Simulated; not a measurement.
in.yaml

```yaml
crystal:
  periodic: [false, false, false]
  atoms:
    - {symbol: N, position_ang: [0.000000, 0.000000, 0.000000]}
    - {symbol: H, position_ang: [0.000000, 0.000000, 1.039652]}
basis:
  gaussian: {orbitals: pcseg-2}
total_charge: 1
magnetization: {spin_polarized: true, initial_magnetization: 1}
hamiltonian: {xc: hf}
output: {orbitals: {seedname: orbitals}}
```

```sh
$ dft run in.yaml --threads 1 --pin off --events-out ev --progress --plain --max-ram 2393MiB
```

Log:

```
251 factors; their error is unknown
mean field evaluation 1: about -1482.8825 eV, gradient 9.1e0 eV
mean field evaluation 2: about -1483.2050 eV, gradient 2.0e0 eV
mean field evaluation 4: about -1483.2307 eV, gradient 1.3e-1 eV
mean field evaluation 8: about -1483.2466 eV, gradient 1.2e-4 eV
mean field evaluation 16: about -1483.4689 eV, gradient 3.6e-1 eV
mean field evaluation 32: about -1482.6522 eV, gradient 5.4e0 eV
mean field -1483.47441536 eV, -54.5166792293 hartree, gradient 2.7e-5 eV, S^2 1.233950; 2 other end points of the search recorded, 0 dependent functions left out
reference -1483.47441536 eV, -54.5166792293 hartree; 4, 3 occupied and 40, 41 virtual orbitals, 251 factors
Total energy: -1483.47441536 eV, -54.5166792293 hartree
```

Ran on 1 thread of Arm Neoverse V2, shared host: 0.15 s wall, 0.13 GiB peak host memory.
